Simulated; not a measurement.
Black phosphorus, treated with PBE-D3(BJ) (PAW).

Numerical settings: plane-wave cutoff 520 eV, 10×10×8 k mesh (along the axes of the cell as run), Fermi–Dirac smearing 0.01 eV, scalar-relativistic PAW data made under PBE.

Properties against volume:

Shape and atoms are relaxed at each volume.

```tsv
V (Å³/atom)	P (GPa)	c (Å)	a (Å)
16.924	0.89	4.036	3.330
17.277	0.52	4.106	3.325
17.629	-0.01	4.161	3.324
17.982	-0.52	4.216	3.320
18.334	-0.98	4.265	3.318
```

Note: the gap of the solid is closed in this run; this level leaves the solid without a gap, although one is measured; the bulk modulus comes from volumes at which shape and atoms were relaxed.
